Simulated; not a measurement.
Born–Oppenheimer molecular dynamics of FH$_{5}$SSi (8 atoms, charge 0, multiplicity 1). It starts at the highest image of a converged band. Of that band: Neighbouring images differ by up to 1.5 eV, so the band resolves the path poorly. A vibrational analysis at the climbing image gives one clearly imaginary mode, 986i cm⁻¹: a first-order saddle point.

The calculation used RKS B3LYP/def2-SVP.

```yaml
ensemble: NVE (velocity Verlet)
time_step: 0.5 fs
steps_asked: 200
starting_velocities_drawn_for: 300 K
seed: 5640
```

Frames 5 fs apart, positions in Å, forces in eV/Å.

Velocities at 40 fs (Å/ps):

```
Si 14.22 -3.75 3.89
H 8.42 24.37 -17.32
F 9.09 0.47 -12.37
H 14.69 4.19 23.31
H 24.85 17.04 5.79
S -15.53 1.28 4.17
H -12.40 0.04 10.90
H -108.96 9.21 -30.63
```

```xyz
8
Properties=species:S:1:pos:R:3:forces:R:3 time_fs=40 energy_less_start_eV=-1.597 T=2358
Si 0.079 0.029 -0.114 1.91 1.03 0.88
H -0.229 -0.220 1.317 0.12 0.12 -0.06
F 1.714 -0.179 -0.263 -0.50 -0.11 -0.07
H -0.091 1.463 -0.547 -0.39 -0.45 0.09
H -0.553 -0.982 -0.905 -0.68 -0.61 -0.78
S -2.971 0.190 0.807 1.02 -1.02 -1.72
H -3.162 -1.160 0.962 -0.06 0.58 0.11
H -3.825 0.564 1.688 -1.42 0.45 1.54
8
Properties=species:S:1:pos:R:3:forces:R:3 time_fs=45 energy_less_start_eV=-1.478 T=2206
Si 0.158 0.016 -0.093 0.55 0.51 -0.82
H -0.189 -0.111 1.298 -0.05 -0.42 0.85
F 1.758 -0.178 -0.325 0.20 -0.27 0.12
H -0.063 1.440 -0.432 -0.33 0.04 -0.27
H -0.519 -0.982 -0.973 -0.12 0.15 0.11
S -3.051 0.196 0.827 -2.49 1.15 1.19
H -3.235 -1.114 1.028 -0.15 -0.38 0.12
H -4.337 0.585 1.529 2.39 -0.78 -1.31
8
Properties=species:S:1:pos:R:3:forces:R:3 time_fs=50 energy_less_start_eV=-1.671 T=2453
Si 0.241 0.008 -0.077 -1.72 -0.01 0.09
H -0.142 -0.091 1.415 0.50 -0.45 -0.85
F 1.804 -0.180 -0.386 0.85 -0.25 0.13
H -0.110 1.416 -0.374 -0.01 0.09 -0.28
H -0.520 -0.967 -1.028 0.51 0.62 0.88
S -3.146 0.207 0.855 0.77 -0.51 -0.09
H -3.333 -1.113 1.118 0.13 0.17 -0.05
H -4.406 0.462 1.135 -1.01 0.34 0.17
8
Properties=species:S:1:pos:R:3:forces:R:3 time_fs=55 energy_less_start_eV=-1.738 T=2539
Si 0.312 0.001 -0.060 -0.85 1.66 0.35
H 0.006 -0.174 1.385 0.30 -0.31 0.02
F 1.860 -0.185 -0.445 0.80 -0.07 0.12
H -0.156 1.404 -0.375 0.39 -0.25 0.04
H -0.440 -0.849 -0.921 -0.63 -1.01 -0.58
S -3.238 0.217 0.883 -1.15 -0.10 0.00
H -3.409 -1.092 1.201 0.08 0.14 -0.02
H -4.615 0.379 0.707 1.05 -0.05 0.06
8
Properties=species:S:1:pos:R:3:forces:R:3 time_fs=60 energy_less_start_eV=-1.653 T=2431
Si 0.374 0.006 -0.042 -0.48 -0.37 -1.13
H 0.226 -0.334 1.364 0.04 -0.05 0.63
F 1.925 -0.191 -0.502 0.04 0.15 0.14
H -0.121 1.355 -0.372 0.22 0.36 0.15
H -0.457 -0.906 -0.890 0.16 -0.08 0.17
S -3.335 0.226 0.910 -2.16 0.58 -0.96
H -3.470 -1.054 1.282 -0.15 -0.33 0.05
H -4.705 0.310 0.336 2.33 -0.25 0.95
8
Properties=species:S:1:pos:R:3:forces:R:3 time_fs=65 energy_less_start_eV=-1.629 T=2403
Si 0.434 0.008 -0.032 0.10 -2.01 -0.14
H 0.456 -0.490 1.439 -0.17 0.70 -0.89
F 1.991 -0.195 -0.557 -0.73 0.32 0.19
H -0.033 1.375 -0.333 0.09 0.22 0.24
H -0.453 -0.996 -0.839 0.65 0.78 0.57
S -3.443 0.238 0.934 2.38 -0.11 2.27
H -3.561 -1.059 1.361 -0.10 0.44 -0.29
H -4.386 0.186 0.098 -2.23 -0.33 -1.97
8
Properties=species:S:1:pos:R:3:forces:R:3 time_fs=70 energy_less_start_eV=-1.554 T=2305
Si 0.495 -0.004 -0.023 2.03 0.40 0.10
H 0.648 -0.503 1.363 -0.29 0.39 0.33
F 2.048 -0.195 -0.610 -1.04 0.32 0.13
H 0.080 1.434 -0.238 0.08 -0.48 0.22
H -0.338 -0.950 -0.689 -0.85 -0.62 -0.78
S -3.543 0.249 0.965 -1.10 0.22 -2.33
H -3.679 -1.007 1.391 -0.12 -0.53 0.05
H -4.276 0.006 -0.319 1.30 0.30 2.28
8
Properties=species:S:1:pos:R:3:forces:R:3 time_fs=75 energy_less_start_eV=-1.805 T=2625
Si 0.571 -0.015 -0.015 1.22 -0.54 -0.58
H 0.779 -0.430 1.359 -0.20 -0.10 0.82
F 2.093 -0.192 -0.662 -0.92 0.16 0.01
H 0.205 1.409 -0.100 -0.23 0.15 -0.15
H -0.360 -0.987 -0.671 0.06 0.33 -0.09
S -3.649 0.262 0.983 -0.23 -0.70 -0.88
H -3.819 -1.025 1.417 0.07 0.37 -0.06
H -3.963 -0.116 -0.325 0.23 0.33 0.93
8
Properties=species:S:1:pos:R:3:forces:R:3 time_fs=80 energy_less_start_eV=-1.749 T=2553
Si 0.657 -0.030 -0.009 -0.12 -0.72 1.07
H 0.857 -0.369 1.493 -0.23 -0.06 -1.02
F 2.126 -0.186 -0.713 -0.36 -0.04 -0.09
H 0.283 1.401 0.007 -0.17 0.08 -0.37
H -0.384 -0.971 -0.688 0.83 0.75 0.42
S -3.757 0.271 0.997 -0.04 0.10 0.58
H -3.951 -0.990 1.440 -0.03 0.00 0.21
H -3.561 -0.208 -0.223 0.12 -0.10 -0.81
8
Properties=species:S:1:pos:R:3:forces:R:3 time_fs=85 energy_less_start_eV=-1.483 T=2214
Si 0.744 -0.050 0.004 0.08 1.92 1.09
H 0.890 -0.331 1.448 0.15 -0.49 0.08
F 2.154 -0.181 -0.766 0.39 -0.20 -0.23
H 0.327 1.405 0.030 0.12 -0.35 -0.32
H -0.264 -0.822 -0.639 -0.78 -0.87 -0.60
S -3.863 0.280 1.014 1.33 -0.89 -2.42
H -4.088 -0.953 1.504 -0.03 -0.18 0.06
H -3.200 -0.290 -0.232 -1.27 1.06 2.34
8
Properties=species:S:1:pos:R:3:forces:R:3 time_fs=90 energy_less_start_eV=-1.710 T=2504
Si 0.829 -0.056 0.025 -1.38 0.61 -0.67
H 0.955 -0.405 1.423 0.32 -0.50 0.66
F 2.188 -0.178 -0.821 0.73 -0.26 -0.18
H 0.390 1.352 -0.018 0.04 0.32 0.00
H -0.255 -0.816 -0.683 0.27 -0.18 0.21
S -3.961 0.284 1.016 -1.44 0.38 1.45
H -4.226 -0.941 1.576 0.18 0.41 -0.29
H -3.073 -0.171 0.199 1.28 -0.80 -1.18
8
Properties=species:S:1:pos:R:3:forces:R:3 time_fs=95 energy_less_start_eV=-1.614 T=2381
Si 0.905 -0.056 0.042 -1.33 -0.74 -0.12
H 1.087 -0.573 1.498 0.06 0.42 -1.08
F 2.229 -0.179 -0.878 0.44 -0.18 0.16
H 0.465 1.355 -0.066 0.07 0.14 0.36
H -0.207 -0.868 -0.694 0.76 0.36 0.70
S -4.066 0.288 1.023 1.60 0.19 -0.87
H -4.332 -0.876 1.605 -0.04 -0.62 0.26
H -2.788 -0.144 0.539 -1.55 0.42 0.60
```

Of the whole run (100 fs, mean temperature of the second half 2422 K): The conserved energy stayed within 0.3 meV per atom of its start (net change -0.0074 meV per atom), so the integration is sound. The kinetic energy rose, since the run started high on the potential surface and went downhill. It ends in pieces (FH3Si + H2S), so much of that is their flight and rotation, not heat. A run of 0.1 ps of so small a system gives no equilibrium averages. The orbitals stay closed-shell, which can raise the energy where a bond breaks towards radicals; this wasn't checked here.

Time of the run: 12 min on 1 thread of Arm Neoverse N1, with other jobs on the host, peak memory 0.13 GiB.
